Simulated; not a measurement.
C2H3Cl, SMILES `C[C]Cl` (excited triplet) (charge 0, multiplicity 3). This triplet is an excited state, 0.40 eV above the relaxed singlet at the level frozen-core CCSD(T)/cc-pVTZ.

Cartesian coordinates (Å):
```xyz
6

C     -0.5124     0.0374    -0.0432
C      0.8078    -0.5835    -0.2321
Cl     2.3101    -0.0403     0.2681
H     -1.2786    -0.5917    -0.4998
H     -0.7601     0.1502     1.0203
H     -0.5669     1.0279    -0.5133
```
Charge 0, spin multiplicity 3.

Task: Give the natural occupations of the active orbitals, the CASSCF energy and the corrected energy for frozen-core fic-MRCISD+Q@CASSCF(6e,6o)/cc-pVTZ // B3LYP-D3(BJ)/def2-TZVP.

Result: 
The natural occupations is 1.98, 1.98, 1.00, 1.00, 0.02, 0.02, the CASSCF energy comes out as -536.9638 Ha and the corrected energy comes out as -537.4514 Ha. The weight of the reference comes out as 0.879.
